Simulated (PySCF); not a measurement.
Isomers of C3H4O2 and their computed core-level spectra.

Computed with delta-SCF UKS SCAN, pcX-2 on the ionised atom, pcseg-1 elsewhere, spin-free X2C (PySCF). Geometries: PBE0-D3(BJ)/def2-SVP; isolated species, one conformer each.

Line lists (1s up to Mg, 2p3/2 beyond; areas count atoms within a level, one atom standing for each set equivalent by bonding):
1. C 1s: 291.88 (area 1), 293.10 (area 1), 294.89 (area 1) eV; O 1s: 538.13 (area 1), 539.46 (area 1) eV
2. C 1s: 292.75 (area 2), 294.03 (area 1) eV; O 1s: 538.60 (area 1), 538.92 (area 1) eV
3. C 1s: 291.16 (area 1), 291.34 (area 1), 294.91 (area 1) eV; O 1s: 537.75 (area 1), 540.09 (area 1) eV
4. C 1s: 290.66 (area 1), 292.62 (area 1), 294.87 (area 1) eV; O 1s: 538.30 (area 1), 540.25 (area 1) eV

Structures:
A. `C=CC(=O)O`
B. `C=COC=O`
C. `C1C(=O)CO1`
D. `O=C1CCO1`

Task: Match each list to its structure.

Result: 
- 1 = D: another candidate has the same counts of sites, so positions decide. C 1s: 291.88 sp3 carbon next to a carbonyl, 293.10 sp3 carbon bound to oxygen, 294.89 ester carbonyl carbon; O 1s: 538.13 ester carbonyl oxygen, 539.46 ester single-bonded oxygen.
- 2 = C: no other candidate has these counts of sites. C 1s: 292.75 sp3 carbon bound to oxygen (×2), 294.03 ketone carbonyl carbon; O 1s: 538.60 ketone oxygen, 538.92 cyclic ether oxygen.
- 3 = A: another candidate has the same counts of sites, so positions decide. C 1s: 291.16 terminal =CH2 carbon, 291.34 alkene CH carbon, 294.91 carboxylic acid carbon; O 1s: 537.75 acid carbonyl oxygen, 540.09 acid hydroxyl oxygen.
- 4 = B: another candidate has the same counts of sites, so positions decide. C 1s: 290.66 terminal =CH2 carbon, 292.62 vinylic carbon bearing oxygen, 294.87 ester carbonyl carbon; O 1s: 538.30 ester carbonyl oxygen, 540.25 ester single-bonded oxygen.

1 of these hole states is spin-contaminated (⟨S²⟩ 0.89, against 0.75; counted from 0.85) and less certain.

Cost: 4 timed runs behind this (inputs of 9 atoms) took 20 to 33 s of wall time each, on one thread of Arm Neoverse V1 (where recorded). Some hosts were shared with other jobs, which can slow a run.
